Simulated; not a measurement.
# C4H6O: single points with varied inputs

Computed with an electronic-structure code, Gaussian basis. Level: the settings change from run to run.

**1. The molecule**

The geometry comes from an earlier relaxation with PBE0-D4/def2-TZVP; it is a stationary point, not always the lowest conformer.

SMILES `O=C1CCC1`, 11 atoms, charge 0, spin multiplicity 1.

Atoms are counted from 1 here; the program's logs count them from 0.

Bond lengths: O1–C2 1.193 Å, C2–C3 1.525 Å, C2–C5 1.525 Å, C3–C4 1.548 Å, C3–H6 1.092 Å, C3–H7 1.092 Å, C4–C5 1.548 Å, C4–H8 1.089 Å, C4–H9 1.089 Å, C5–H10 1.092 Å, C5–H11 1.092 Å. Angles: O1–C2–C3 133.7°, O1–C2–C5 133.7°, C3–C2–C5 92.5°, C2–C3–C4 88.3°, C2–C3–H6 113.5°, C2–C3–H7 113.4°, C4–C3–H6 116.2°, C4–C3–H7 116.2°, H6–C3–H7 108.2°, C3–C4–C5 90.8°, C3–C4–H8 114.2°, C3–C4–H9 114.2°, C5–C4–H8 114.2°, C5–C4–H9 114.2°, H8–C4–H9 108.6°, C2–C5–C4 88.3°, C2–C5–H10 113.4°, C2–C5–H11 113.5° and more.

**2. B97M-V/def2-TZVPP**

Set apart from the defaults: charge +1, multiplicity 2, a point charge of 2.00 e beside it, high accuracy, the search for lower states set to off.

Contents of in.yaml:

```yaml
crystal:
  periodic: [false, false, false]
  atoms:
    - {symbol: O, position_ang: [-1.126543, 1.741585, -1.092946]}
    - {symbol: C, position_ang: [-0.553276, 0.855814, -0.537114]}
    - {symbol: C, position_ang: [0.070097, 0.708395, 0.847136]}
    - {symbol: C, position_ang: [0.474980, -0.735265, 0.461500]}
    - {symbol: C, position_ang: [-0.163597, -0.563228, -0.938293]}
    - {symbol: H, position_ang: [-0.651415, 0.806356, 1.661536]}
    - {symbol: H, position_ang: [0.889829, 1.406743, 1.030933]}
    - {symbol: H, position_ang: [1.550238, -0.907908, 0.443722]}
    - {symbol: H, position_ang: [0.009700, -1.507613, 1.072483]}
    - {symbol: H, position_ang: [0.520723, -0.601667, -1.788974]}
    - {symbol: H, position_ang: [-1.020736, -1.203213, -1.160004]}
basis:
  gaussian: {orbitals: def2-TZVPP, point_charges: [{charge: 2.00, position_ang: [5.594, 0.214, -0.934]}]}
total_charge: 1
magnetization: {spin_polarized: true, initial_magnetization: 1}
hamiltonian: {xc: {name: B97M-V}}
accuracy: high
scf: {lower_state_search: off}
```

Run with:

```sh
> dft run in.yaml --threads 4 --pin off --events-out ev --progress --plain --max-ram 10444MiB
```

**Question.** How long does this run take on 4 threads of Intel Xeon Platinum 8488C, shared host, and how much memory does it need?

About 19 s, with a peak of 1.3 GiB.
